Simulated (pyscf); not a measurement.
O=V(F)(F)–F + H₂ → HO–VH(F)(F)–F, an addition across a multiple bond or ene-type step (singlet surface; H–H broken, H–O, H–V formed). Single points on ωB97X-D3(BJ)/def2-SVP structures (PySCF, gas phase). Energies in kcal/mol from the separated reactants.

Small-basis levels: PySCF, no dispersion term, spherical d functions. AM1 to PM7: differences of heats of formation from MOPAC, which are fitted to 298 K values and so differ in kind from electronic energies by zero-point and thermal terms. Cost: rough CPU time at the saddle relative to B3LYP/6-31G*+LANL2DZ, from one job on a shared machine.

```tsv
level	barrier	reaction energy	cost
HF/STO-3G	70.6	+30.2	0.05
MP2/6-31G*+LANL2DZ	84.5	+74.4	0.1
SVWN5/6-31G*+LANL2DZ	33.9	+16.2	0.9
B3LYP/STO-3G	57.9	+38.3	0.5
B3LYP/LANL2DZ	53.4	+19.9	0.9
B3LYP/6-311+G**+LANL2DZ	47.0	+20.5	1
PBE/def2-SVP	42.3	+24.7	2
B3LYP/def2-SVP	48.4	+24.5	1
PM6	61.3	+35.8	–
ωB97M-D3(BJ)/def2-TZVP	47.2	+21.9	–
```

Against the last row the barrier runs from -13.3 (SVWN5/6-31G*+LANL2DZ) to +37.3 kcal/mol (MP2/6-31G*+LANL2DZ). ωB97M-D3(BJ)/def2-TZVP has limits of its own. On the product side the descent ends in a point that may be a rotor saddle (no frequency run), 4.1 kcal/mol over the lowest minimum found and 20.6 kcal/mol under the saddle at ωB97X-D3(BJ)/def2-TZVP. At the saddle there is also a short H–V contact that neither side keeps. The same reactants have a lower exit, to O=VH(F)–F + HF (barrier +37.2 kcal/mol at ωB97M-D3(BJ)/def2-TZVP, against +47.2 kcal/mol here). This is the saddle that the search found; another between the same sides may lie lower.
